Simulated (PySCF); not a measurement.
ozone (O₃), SMILES O=[O+][O-]. Heavy atoms are numbered as in [O:1]=[O+:2][O-:3].

Geometry: PBE0-D3(BJ)/def2-TZVP. The molecule may have multireference character, which single-reference levels describe poorly.

Calculation: r2SCAN/def2-TZVPD in PySCF.

Mulliken values depend strongly on the basis, most of all with diffuse functions as here. Atomic charges (e), one atom of each kind:

```tsv
atom	meta-Löwdin	Mulliken	IAO
O1	-0.19	-0.24	-0.19
O2	0.38	0.47	0.37
```
